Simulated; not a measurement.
Pulling on the C1–Cl2 bond in CH3Cl (SMILES CCl) (multiplicity 1 held, fragments rigid). Energies count from the point at 1.794 Å.
Geometry at that point (charge 0, multiplicity 1):
```xyz
5

C     -1.13203    -0.05804    -0.02637
Cl     0.65954     0.03382     0.01537
H     -1.42222    -0.70024    -0.85239
H     -1.47516    -0.47157     0.91713
H     -1.52253     0.94519    -0.16770
```

Signs of static correlation in cc-pV(T+d)Z, with CASSCF(6,4), from runs.

| R (Å) | T1 of restricted CCSD | ⟨S²⟩ of UHF | largest double amplitude of restricted CCSD | weight of the CASSCF reference in MRCISD | CASSCF natural occupations |
|---|---|---|---|---|---|
| 1.436 | 0.007 | 0.000 | 0.031 | 0.899 | 2.00 1.99 1.99 0.02 |
| 1.615 | 0.007 | 0.000 | 0.028 | 0.897 | 2.00 2.00 1.98 0.02 |
| 1.794 | 0.008 | 0.000 | 0.042 | 0.896 | 2.00 2.00 1.97 0.03 |
| 1.974 | 0.010 | 0.000 | 0.048 | 0.895 | 2.00 2.00 1.95 0.05 |
| 2.153 | 0.014 | 0.000 | 0.101 | 0.894 | 2.00 2.00 1.93 0.07 |
| 2.422 | ? | 0.461 | 0.162 | 0.894 | 2.00 2.00 1.86 0.14 |
| 2.692 | 0.038 | 0.781 | 0.224 | 0.894 | 2.00 2.00 1.76 0.24 |
| 3.140 | 0.072 | 0.959 | 0.362 | 0.895 | 2.00 2.00 1.50 0.50 |
| 3.589 | 0.113 | 1.003 | ? | 0.895 | 2.00 2.00 1.27 0.73 |
| 4.127 | 0.155 | 1.015 | 0.816 | 0.896 | 2.00 2.00 1.12 0.88 |
| 4.845 | 0.181 | 1.018 | 1.035 | 0.896 | 2.00 2.00 1.04 0.96 |
| 5.742 | 0.184 | 1.018 | 1.115 | 0.896 | 2.00 2.00 1.01 0.99 |

Problem. Complete the blanks.

Solution. 
- 2.422, T1 of restricted CCSD: 0.024
- 3.589, largest double amplitude of restricted CCSD: 0.559

Doubts at one or more of the structures used: active orbitals that take no part (SC-NEVPT2 on CASSCF(6,4)/cc-pV(T+d)Z); a restricted determinant that unrestricted orbitals would lower (R-CCSD(T)/cc-pV(T+d)Z); other coupled-cluster roots lie near (R-CCSD(T)/cc-pV(T+d)Z); T1 above 0.05 (R-CCSD(T)/cc-pV(T+d)Z, U-CCSD(T)/cc-pV(T+d)Z); a spin-contaminated determinant (U-CCSD(T)/cc-pV(T+d)Z); the program's own flag: other amplitudes (U-CCSD(T)/cc-pV(T+d)Z).
